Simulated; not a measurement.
# Rock-salt SrSe

Calculation: PBE+SOC (PAW).

Run with plane-wave cutoff 520 eV, 10×10×10 k mesh, Fermi–Dirac smearing 0.01 eV, PAW data made under PBE.

Cell: measured lattice: a = b = c = 6.234 Å, α = β = γ = 90.00°.

```yaml
band_gap: 2.06 eV (indirect)
smallest_direct_gap_on_the_k_points_sampled: 2.63 eV
"Γ–Γ gap": 2.88 eV
```

Note: cell and atoms aren't relaxed at this level (pressure 1.3 GPa).
